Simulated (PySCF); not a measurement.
Consider imidazole, `c1c[nH]cn1` (C3H4N2). Numbering: `[cH:1]1[cH:2][nH:3][cH:4][n:5]1` These are map numbers, not IUPAC locants.

These are calculated values, ωB97X-D3(BJ)/def2-TZVP in PySCF (grid level 2) at geometries from PBE0-D3(BJ)/def2-SVP. ωB97X-D3(BJ) is ωB97X-V with D3(BJ) in place of VV10. Zero-point and thermal terms (298.15 K, 1 bar) come from unscaled PBE0-D3(BJ)/def2-SVP harmonic frequencies, with soft modes damped to free rotors in the entropy.

Q: Rank these of its sites by proton affinity, highest first.
A. N5 (pyridine-type nitrogen)
B. N3 (pyrrole-type nitrogen)

A: A (959 kJ/mol), B (746 kJ/mol).

Q: For N5 (pyridine-type nitrogen), what are ΔE (electronic) and ΔG(298 K) of removing the proton again?

A: ΔE = 989 and ΔG = 925 kJ/mol, beside ΔH = 959 kJ/mol. The protonated species is `c1c[nH+]c[nH]1`.

Q: Of those listed, which site of protonation is favoured in chloroform (IEF-PCM), and by how much?

A: N5 (pyridine-type nitrogen), by 183 kJ/mol over N3 (pyrrole-type nitrogen); the gas phase favours the same one.

Time and hardware: the PySCF run behind this (9 atoms in its input) took 7.2 min (wall time) on one thread of AMD EPYC 7R43, with a peak memory of 0.7 GiB. The host was shared, so the time is rough.
